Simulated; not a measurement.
The input, for the program:

```yaml
crystal:
  periodic: [false, false, false]
  atoms:
    - {symbol: P, position_ang: [0.000000, 0.740966, 1.629479]}
    - {symbol: Ge, position_ang: [0.000000, 0.156794, -1.006535]}
    - {symbol: Si, position_ang: [0.000000, -1.285717, 0.784652]}
    - {symbol: H, position_ang: [0.000000, 1.756057, 0.601480]}
basis:
  gaussian: {orbitals: cc-pVDZ}
magnetization: {spin_polarized: false, initial_magnetization: 2}
correlation: {method: ccsd_t, electrons: outside_noble_gas}
scf: {omitted_lower_state_checks: [cluster_reference]}
output: {forces: true}
```

```sh
$ dft run in.yaml --threads 1 --pin off --events-out ev --progress --plain --max-ram 2393MiB
```

Output:

```
these checks for a lower state are left out or cut short: cluster_reference
751 factors; integrals over basis functions are off by at most 1.3e-3 eV
mean field evaluation 1: about -73618.8416 eV, gradient 1.2e1 eV
mean field evaluation 2: about -73618.8496 eV, gradient 1.2e1 eV
mean field evaluation 4: about -73619.8990 eV, gradient 2.2e0 eV
mean field evaluation 8: about -73620.0373 eV, gradient 3.6e-1 eV
mean field evaluation 16: about -73620.0584 eV, gradient 1.7e-6 eV
mean field evaluation 32: about -73620.0577 eV, gradient 1.4e-1 eV
mean field evaluation 64: about -73619.8694 eV, gradient 1.7e0 eV
mean field evaluation 96: about -73619.7862 eV, gradient 1.8e-2 eV
mean field -73620.05837987 eV, -2705.4872439922 hartree, gradient 1.7e-6 eV, S^2 2.000000; 12 other end points of the search recorded, 0 dependent functions left out
24 core orbitals not correlated: weight in the atoms' cores, before any rotation towards them, 1.000 or more for the frozen orbitals, at most 0.000 for the correlated occupied ones
reference -73620.05837987 eV, -2705.4872439922 hartree; 8, 6 occupied and 36, 38 virtual orbitals, 751 factors
second order -7.50839261 eV of doubles, -0.11678694 eV of singles
cycle   1  -8.06284414 eV  change   -4.3e-1 eV  update   1.2e-1
cycle   2  -8.40245508 eV  change   -3.4e-1 eV  update   4.7e-2
cycle   3  -8.52579415 eV  change   -1.2e-1 eV  update   3.2e-2
cycle   4  -8.53289046 eV  change   -7.1e-3 eV  update   1.7e-2
cycle   5  -8.53981813 eV  change   -6.9e-3 eV  update   1.1e-2
cycle   6  -8.54588451 eV  change   -6.1e-3 eV  update   7.1e-3
cycle   7  -8.54912143 eV  change   -3.2e-3 eV  update   4.0e-3
cycle   8  -8.55184649 eV  change   -2.7e-3 eV  update   1.9e-3
cycle   9  -8.55189478 eV  change   -4.8e-5 eV  update   8.8e-4
cycle  10  -8.55160420 eV  change    2.9e-4 eV  update   4.0e-4
cycle  11  -8.55185745 eV  change   -2.5e-4 eV  update   2.1e-4
cycle  12  -8.55176013 eV  change    9.7e-5 eV  update   1.1e-4
cycle  13  -8.55181999 eV  change   -6.0e-5 eV  update   6.4e-5
cycle  14  -8.55177716 eV  change    4.3e-5 eV  update   4.3e-5
cycle  15  -8.55176628 eV  change    1.1e-5 eV  update   2.6e-5
cycle  16  -8.55177542 eV  change   -9.1e-6 eV  update   1.4e-5
cycle  17  -8.55178462 eV  change   -9.2e-6 eV  update   7.5e-6
cycle  18  -8.55178631 eV  change   -1.7e-6 eV  update   4.5e-6
cycle  19  -8.55178342 eV  change    2.9e-6 eV  update   2.3e-6
cycle  20  -8.55178100 eV  change    2.4e-6 eV  update   1.3e-6
cycle  21  -8.55178064 eV  change    3.6e-7 eV  update   5.0e-7
perturbative correction -0.50571357 eV, -0.0185846309 hartree
the calculation of the forces begins
Total energy: -73629.11587408 eV, -2705.8201007650 hartree
Atom 0 at     0.000000     0.740966     1.629479 Å, force     0.000000     0.432536     0.681684 eV/Å
Atom 1 at     0.000000     0.156794    -1.006535 Å, force     0.000000     0.292682    -0.842786 eV/Å
Atom 2 at     0.000000    -1.285717     0.784652 Å, force    -0.000000    -0.891581     0.277853 eV/Å
Atom 3 at     0.000000     1.756057     0.601480 Å, force    -0.000000     0.166363    -0.116750 eV/Å
Dipole moment:    -0.000000     0.021088    -0.175073 e Å
Checks for a lower state left out: cluster_reference
```

Forces (eV/Å):
```
P    0.000  0.433  0.682
Ge   0.000  0.293 -0.843
Si   0.000 -0.892  0.278
H    0.000  0.166 -0.117
```

The T1 diagnostic is 0.048.

Ran on 1 thread of Arm Neoverse V2, shared host: 15 s wall, 0.23 GiB peak host memory.
